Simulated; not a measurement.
Nudged elastic band run: C₂H₄ClF

The input (input.yaml):

```yaml
crystal:
  periodic: [false, false, false]
  atoms:
    - { symbol: Cl, position_ang: [-1.652246, -1.304136, 0.514709] }
    - { symbol: C, position_ang: [-0.623081, 0.012349, -0.390286] }
    - { symbol: F, position_ang: [-0.481205, -0.343512, -1.717576] }
    - { symbol: H, position_ang: [-1.234704, 0.946609, -0.288929] }
    - { symbol: C, position_ang: [0.753919, 0.145148, 0.341452] }
    - { symbol: H, position_ang: [1.305353, -0.805393, 0.288901] }
    - { symbol: H, position_ang: [1.346812, 0.937862, -0.143572] }
    - { symbol: H, position_ang: [0.585152, 0.411073, 1.3952] }
basis:
  gaussian: { orbitals: STO-3G }
hamiltonian:
  xc: b3lyp
  dispersion: d4
neb:
  order_check: false
  images: 7
  f_tol: 0.03
  max_iterations: 60
  max_displacement: 0.5
  optimiser: fire
  final_atoms:
    - { symbol: Cl, position_ang: [-1.0659746, -1.29352603, 2.12234876] }
    - { symbol: C, position_ang: [-0.2328237, 0.46022167, -0.95779123] }
    - { symbol: F, position_ang: [-0.5221233, -0.37788634, -1.98547032] }
    - { symbol: H, position_ang: [-0.86050062, 1.37831694, -0.92299602] }
    - { symbol: C, position_ang: [0.70235229, 0.18355768, -0.00490713] }
    - { symbol: H, position_ang: [1.3750311, -0.67552626, -0.10614077] }
    - { symbol: H, position_ang: [0.96473503, 0.95312138, 0.72817288] }
    - { symbol: H, position_ang: [-0.3606962, -0.62827903, 1.12668283] }
  initial_path:
    images:
      - { positions_ang: [[-1.652246, -1.304136, 0.514709], [-0.623081, 0.012349, -0.390286], [-0.481205, -0.343512, -1.717576], [-1.234704, 0.946609, -0.288929], [0.753919, 0.145148, 0.341452], [1.305353, -0.805393, 0.288901], [1.346812, 0.937862, -0.143572], [0.585152, 0.411073, 1.3952]] }
      - { positions_ang: [[-1.62228525, -1.18123401, 0.63954386], [-0.59038969, 0.03484709, -0.4213445], [-0.50332134, -0.43593312, -1.67723921], [-1.19553419, 0.96044829, -0.38910702], [0.76512516, 0.14949596, 0.31058385], [1.36690069, -0.72801704, 0.16992077], [1.29920094, 0.99385188, -0.00588258], [0.48030367, 0.20654095, 1.37342382]] }
      - { positions_ang: [[-1.59232449, -1.05833201, 0.76437873], [-0.55769838, 0.05734518, -0.452403], [-0.52543767, -0.52835424, -1.63690241], [-1.15636438, 0.97428757, -0.48928504], [0.77633132, 0.15384392, 0.27971569], [1.42844838, -0.65064109, 0.05094053], [1.25158987, 1.04984177, 0.13180685], [0.37545535, 0.00200889, 1.35164764]] }
      - { positions_ang: [[-1.56236374, -0.93543002, 0.88921359], [-0.52500707, 0.07984327, -0.48346149], [-0.54755401, -0.62077536, -1.59656562], [-1.11719457, 0.98812686, -0.58946306], [0.78753749, 0.15819188, 0.24884754], [1.48999607, -0.57326513, -0.0680397], [1.20397881, 1.10583165, 0.26949627], [0.27060702, -0.20252316, 1.32987146]] }
      - { positions_ang: [[-1.53240298, -0.81252803, 1.01404846], [-0.49231576, 0.10234137, -0.51451999], [-0.56967034, -0.71319648, -1.55622882], [-1.07802476, 1.00196614, -0.68964107], [0.79874365, 0.16253984, 0.21797938], [1.55154376, -0.49588917, -0.18701993], [1.15636775, 1.16182154, 0.4071857], [0.16575869, -0.40705522, 1.30809528]] }
      - { positions_ang: [[-1.41579589, -0.93277753, 1.29112353], [-0.42744274, 0.19181144, -0.6253378], [-0.55778358, -0.62936894, -1.66353919], [-1.02364372, 1.09605384, -0.74797981], [0.77464581, 0.1677943, 0.16225775], [1.50741559, -0.54079844, -0.16680014], [1.10845957, 1.1096465, 0.48743249], [0.03414497, -0.46236117, 1.26274217]] }
      - { positions_ang: [[-1.29918879, -1.05302703, 1.56819861], [-0.36256973, 0.28128152, -0.73615561], [-0.54589682, -0.54554141, -1.77084957], [-0.96926269, 1.19014154, -0.80631855], [0.75054797, 0.17304876, 0.10653612], [1.46328743, -0.58570771, -0.14658035], [1.06055139, 1.05747146, 0.56767929], [-0.09746875, -0.51766713, 1.21738906]] }
      - { positions_ang: [[-1.1825817, -1.17327653, 1.84527369], [-0.29769672, 0.37075159, -0.84697342], [-0.53401006, -0.46171388, -1.87815994], [-0.91488165, 1.28422924, -0.86465728], [0.72645013, 0.17830322, 0.0508145], [1.41915926, -0.63061699, -0.12636056], [1.01264321, 1.00529642, 0.64792608], [-0.22908248, -0.57297308, 1.17203594]] }
      - { positions_ang: [[-1.0659746, -1.29352603, 2.12234876], [-0.2328237, 0.46022167, -0.95779123], [-0.5221233, -0.37788634, -1.98547032], [-0.86050062, 1.37831694, -0.92299602], [0.70235229, 0.18355768, -0.00490713], [1.3750311, -0.67552626, -0.10614077], [0.96473503, 0.95312138, 0.72817288], [-0.3606962, -0.62827903, 1.12668283]] }
```

Command:

```bash
$ dft run input.yaml --threads 1 --pin off --max-ram 2048MiB --backend cpu --events-out ev --progress --plain --runs-dir out
```

Output, in part (warnings, iteration lines, the closing report on the highest movable image, with atoms numbered from 0):

```
NEB end point (image 0): max|allowed force component| = 1.138e-3 eV/Å (the criterion of neb.relax_end_points is 1.000e-2)
NEB end point (image 8): max|allowed force component| = 1.410e-2 eV/Å (the criterion of neb.relax_end_points is 1.000e-2)
NEB iter   1: max|band force component| = 4.916e0 eV/Å  barrier→ = 3.4605 eV  barrier← = 1.5392 eV  Δτ_max = 0.0865 Å  (188 SCF iters)
NEB iter   2: max|band force component| = 3.315e0 eV/Å  barrier→ = 3.2803 eV  barrier← = 1.3591 eV  Δτ_max = 0.0136 Å  (183 SCF iters)
NEB iter   3: max|band force component| = 1.951e0 eV/Å  barrier→ = 3.2350 eV  barrier← = 1.3137 eV  Δτ_max = 0.0228 Å  (183 SCF iters)
NEB iter   4: max|band force component| = 1.668e0 eV/Å  barrier→ = 3.1835 eV  barrier← = 1.2622 eV  Δτ_max = 0.0077 Å  (184 SCF iters)
NEB iter   5: max|band force component| = 1.605e0 eV/Å  barrier→ = 3.1661 eV  barrier← = 1.2448 eV  Δτ_max = 0.0146 Å  (150 SCF iters)
NEB iter   6: max|band force component| = 1.479e0 eV/Å  barrier→ = 3.1349 eV  barrier← = 1.2137 eV  Δτ_max = 0.0197 Å  (176 SCF iters)
NEB iter   7: max|band force component| = 1.300e0 eV/Å  barrier→ = 3.0952 eV  barrier← = 1.1739 eV  Δτ_max = 0.0221 Å  (176 SCF iters)
NEB iter   8: max|band force component| = 1.081e0 eV/Å  barrier→ = 3.0520 eV  barrier← = 1.1307 eV  Δτ_max = 0.0260 Å  (181 SCF iters)
NEB iter   9: max|band force component| = 8.423e-1 eV/Å  barrier→ = 3.0103 eV  barrier← = 1.0890 eV  Δτ_max = 0.0291 Å  (180 SCF iters)
NEB iter  10: max|band force component| = 6.159e-1 eV/Å  barrier→ = 2.9753 eV  barrier← = 1.0541 eV  Δτ_max = 0.0026 Å  (178 SCF iters)
NEB iter  11: max|band force component| = 5.957e-1 eV/Å  barrier→ = 2.9722 eV  barrier← = 1.0509 eV  Δτ_max = 0.0051 Å  (144 SCF iters)
NEB iter  12: max|band force component| = 5.544e-1 eV/Å  barrier→ = 2.9664 eV  barrier← = 1.0451 eV  Δτ_max = 0.0074 Å  (144 SCF iters)
NEB iter  13: max|band force component| = 5.798e-1 eV/Å  barrier→ = 2.9588 eV  barrier← = 1.0375 eV  Δτ_max = 0.0094 Å  (146 SCF iters)
NEB iter  14: max|band force component| = 5.495e-1 eV/Å  barrier→ = 2.9505 eV  barrier← = 1.0293 eV  Δτ_max = 0.0020 Å  (144 SCF iters)
NEB iter  15: max|band force component| = 9.047e-1 eV/Å  barrier→ = 2.9492 eV  barrier← = 1.0280 eV  CI = image 5  Δτ_max = 0.0049 Å  (130 SCF iters)
NEB iter  16: max|band force component| = 8.271e-1 eV/Å  barrier→ = 2.9520 eV  barrier← = 1.0307 eV  CI = image 5  Δτ_max = 0.0082 Å  (140 SCF iters)
NEB iter  17: max|band force component| = 6.814e-1 eV/Å  barrier→ = 2.9579 eV  barrier← = 1.0366 eV  CI = image 5  Δτ_max = 0.0108 Å  (142 SCF iters)
NEB iter  18: max|band force component| = 4.785e-1 eV/Å  barrier→ = 2.9648 eV  barrier← = 1.0435 eV  CI = image 5  Δτ_max = 0.0124 Å  (147 SCF iters)
NEB iter  19: max|band force component| = 3.394e-1 eV/Å  barrier→ = 2.9701 eV  barrier← = 1.0488 eV  CI = image 5  Δτ_max = 0.0127 Å  (149 SCF iters)
NEB iter  20: max|band force component| = 3.178e-1 eV/Å  barrier→ = 2.9719 eV  barrier← = 1.0506 eV  CI = image 5  Δτ_max = 0.0125 Å  (155 SCF iters)
NEB iter  21: max|band force component| = 3.075e-1 eV/Å  barrier→ = 2.9694 eV  barrier← = 1.0481 eV  CI = image 5  Δτ_max = 0.0015 Å  (154 SCF iters)
NEB iter  22: max|band force component| = 2.768e-1 eV/Å  barrier→ = 2.9691 eV  barrier← = 1.0478 eV  CI = image 5  Δτ_max = 0.0029 Å  (126 SCF iters)
NEB iter  23: max|band force component| = 2.546e-1 eV/Å  barrier→ = 2.9686 eV  barrier← = 1.0473 eV  CI = image 5  Δτ_max = 0.0042 Å  (139 SCF iters)
NEB iter  24: max|band force component| = 2.419e-1 eV/Å  barrier→ = 2.9680 eV  barrier← = 1.0468 eV  CI = image 5  Δτ_max = 0.0052 Å  (142 SCF iters)
NEB iter  25: max|band force component| = 2.264e-1 eV/Å  barrier→ = 2.9674 eV  barrier← = 1.0462 eV  CI = image 5  Δτ_max = 0.0061 Å  (143 SCF iters)
NEB iter  26: max|band force component| = 2.090e-1 eV/Å  barrier→ = 2.9669 eV  barrier← = 1.0456 eV  CI = image 5  Δτ_max = 0.0072 Å  (142 SCF iters)
NEB iter  27: max|band force component| = 1.906e-1 eV/Å  barrier→ = 2.9663 eV  barrier← = 1.0450 eV  CI = image 5  Δτ_max = 0.0090 Å  (140 SCF iters)
NEB iter  28: max|band force component| = 1.696e-1 eV/Å  barrier→ = 2.9655 eV  barrier← = 1.0442 eV  CI = image 5  Δτ_max = 0.0010 Å  (143 SCF iters)
NEB iter  29: max|band force component| = 1.679e-1 eV/Å  barrier→ = 2.9653 eV  barrier← = 1.0440 eV  CI = image 5  Δτ_max = 0.0021 Å  (113 SCF iters)
NEB iter  30: max|band force component| = 1.645e-1 eV/Å  barrier→ = 2.9650 eV  barrier← = 1.0437 eV  CI = image 5  Δτ_max = 0.0031 Å  (126 SCF iters)
NEB iter  31: max|band force component| = 1.590e-1 eV/Å  barrier→ = 2.9646 eV  barrier← = 1.0434 eV  CI = image 5  Δτ_max = 0.0040 Å  (135 SCF iters)
NEB iter  32: max|band force component| = 1.512e-1 eV/Å  barrier→ = 2.9643 eV  barrier← = 1.0430 eV  CI = image 5  Δτ_max = 0.0050 Å  (138 SCF iters)
NEB iter  33: max|band force component| = 1.411e-1 eV/Å  barrier→ = 2.9640 eV  barrier← = 1.0427 eV  CI = image 5  Δτ_max = 0.0058 Å  (139 SCF iters)
NEB iter  34: max|band force component| = 1.287e-1 eV/Å  barrier→ = 2.9637 eV  barrier← = 1.0424 eV  CI = image 5  Δτ_max = 0.0073 Å  (140 SCF iters)
NEB iter  35: max|band force component| = 1.129e-1 eV/Å  barrier→ = 2.9633 eV  barrier← = 1.0420 eV  CI = image 5  Δτ_max = 0.0090 Å  (139 SCF iters)
NEB iter  36: max|band force component| = 9.426e-2 eV/Å  barrier→ = 2.9627 eV  barrier← = 1.0415 eV  CI = image 5  Δτ_max = 0.0108 Å  (142 SCF iters)
NEB iter  37: max|band force component| = 7.398e-2 eV/Å  barrier→ = 2.9621 eV  barrier← = 1.0408 eV  CI = image 5  Δτ_max = 0.0128 Å  (148 SCF iters)
NEB iter  38: max|band force component| = 5.903e-2 eV/Å  barrier→ = 2.9617 eV  barrier← = 1.0404 eV  CI = image 5  Δτ_max = 0.0146 Å  (153 SCF iters)
NEB iter  39: max|band force component| = 4.850e-2 eV/Å  barrier→ = 2.9616 eV  barrier← = 1.0403 eV  CI = image 5  Δτ_max = 0.0162 Å  (158 SCF iters)
NEB iter  40: max|band force component| = 9.341e-2 eV/Å  barrier→ = 2.9614 eV  barrier← = 1.0401 eV  CI = image 5  Δτ_max = 0.0016 Å  (162 SCF iters)
NEB iter  41: max|band force component| = 6.066e-2 eV/Å  barrier→ = 2.9613 eV  barrier← = 1.0400 eV  CI = image 5  Δτ_max = 0.0023 Å  (127 SCF iters)
NEB iter  42: max|band force component| = 4.925e-2 eV/Å  barrier→ = 2.9612 eV  barrier← = 1.0399 eV  CI = image 5  Δτ_max = 0.0029 Å  (124 SCF iters)
NEB iter  43: max|band force component| = 6.531e-2 eV/Å  barrier→ = 2.9612 eV  barrier← = 1.0400 eV  CI = image 5  Δτ_max = 0.0012 Å  (129 SCF iters)
NEB iter  44: max|band force component| = 5.339e-2 eV/Å  barrier→ = 2.9612 eV  barrier← = 1.0399 eV  CI = image 5  Δτ_max = 0.0003 Å  (123 SCF iters)
NEB iter  45: max|band force component| = 3.308e-2 eV/Å  barrier→ = 2.9612 eV  barrier← = 1.0399 eV  CI = image 5  Δτ_max = 0.0004 Å  (107 SCF iters)
NEB iter  46: max|band force component| = 3.049e-2 eV/Å  barrier→ = 2.9611 eV  barrier← = 1.0399 eV  CI = image 5  Δτ_max = 0.0001 Å  (111 SCF iters)
NEB iter  47: max|band force component| = 3.006e-2 eV/Å  barrier→ = 2.9611 eV  barrier← = 1.0399 eV  CI = image 5  Δτ_max = 0.0003 Å  (105 SCF iters)
NEB iter  48: max|band force component| = 2.917e-2 eV/Å  barrier→ = 2.9611 eV  barrier← = 1.0399 eV  CI = image 5  Δτ_max = 0.0000 Å  (266 SCF iters)
Total energy: -17174.37023322 eV, -631.1464648647 hartree
Atom 0 at    -1.499932    -0.948441     1.375973 Å, force     0.002551     0.014152     0.004183 eV/Å
Atom 1 at    -0.358672     0.236913    -0.719125 Å, force     0.005442     0.005529    -0.003507 eV/Å
Atom 2 at    -0.595079    -0.678325    -1.666519 Å, force     0.006623     0.000618    -0.008488 eV/Å
Atom 3 at    -1.083750     1.085996    -0.688537 Å, force    -0.002365    -0.005398     0.003811 eV/Å
Atom 4 at     0.775686     0.144941     0.182284 Å, force    -0.007918    -0.009253     0.003437 eV/Å
Atom 5 at     1.567962    -0.548268    -0.128809 Å, force    -0.000215     0.007799    -0.005702 eV/Å
Atom 6 at     1.126294     1.113996     0.561014 Å, force    -0.009106    -0.007386    -0.000911 eV/Å
Atom 7 at     0.067491    -0.406813     1.083617 Å, force     0.004987    -0.006060     0.007178 eV/Å
Dipole moment:     0.535471     0.497421    -0.735005 e Å
```

The forces met the threshold. Neighbouring images differ by up to 1.6 eV, so the band resolves the path poorly. Another band between the same ends (7 images) ends at a top of the same energy, where a vibrational analysis finds 1 clearly imaginary mode. The orbitals stay closed-shell, which can raise the energy where a bond breaks towards radicals; this wasn't checked here. Limits of this set-up: minimal basis.

Final band (atoms are numbered from 1 in the order of the input):

```
image  path coordinate (Å)  energy (kcal/mol)  Cl1–C2 (Å)  C5–H8 (Å)  Cl1–H8 (Å)
    0                 0.00                0.0        1.90       1.10        2.95
    1                 0.49                0.5        1.90       1.10        2.81
    2                 0.98                1.7        1.90       1.10        2.71
    3                 1.47                4.7        1.93       1.09        2.41
    4                 1.95               31.2        2.20       1.11        1.96
    5                 2.43               68.3        2.66       1.27        1.68
    6                 2.92               50.3        3.01       1.70        1.41
    7                 3.41               45.3        3.39       1.81        1.38
    8                 3.90               44.3        3.64       1.75        1.39
```

Run time: 6.7 min on 1 thread of Arm Neoverse V1 (shared host), peak memory 0.19 GiB.
